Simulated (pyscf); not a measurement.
A first-order saddle from PySCF, ωB97X-D3(BJ)/def2-SVP:

```
Ga
H 1 1.5603
C 1 1.9541 2 130.56
H 3 1.1008 1 110.38 2 165.63
H 3 1.1010 4 108.60 1 122.67
H 3 1.1025 4 108.10 5 116.57
F 1 2.0401 2 106.03 3 134.20
H 7 1.1320 1 65.30 2 107.22
C 8 1.4579 7 160.74 1 5.27
H 9 1.1000 8 115.01 7 89.92
H 9 1.1038 10 109.46 8 162.58
H 9 1.1059 10 107.30 11 111.53
```

Surface: singlet, charge 0. Lowest wavenumbers (cm⁻¹): 1002i, 63, 71, 141, 161.

What reaction is this the transition state of?

H₃C–GaH–CH₃ + HF ⇌ CH₄ + H₃C–GaH–F, a four-centre exchange read from left to right: C–Ga, F–H broken and C–H, F–Ga formed. At ωB97M-D3(BJ)/def2-TZVP it lies +3.4 kcal/mol from the left side and +34.7 kcal/mol from the right (each side as separated species at their lowest structures found; that of H₃C–GaH–F keeps a small imaginary mode, 26i cm⁻¹, so it is not quite a minimum). On the reactant side the descent ends in a complex, 6.4 kcal/mol under the separated species and 9.4 kcal/mol under the saddle at ωB97X-D3(BJ)/def2-TZVP. One saddle was located; it need not be the lowest between these sides. Elements up to Kr have no core potential and no relativistic terms here.
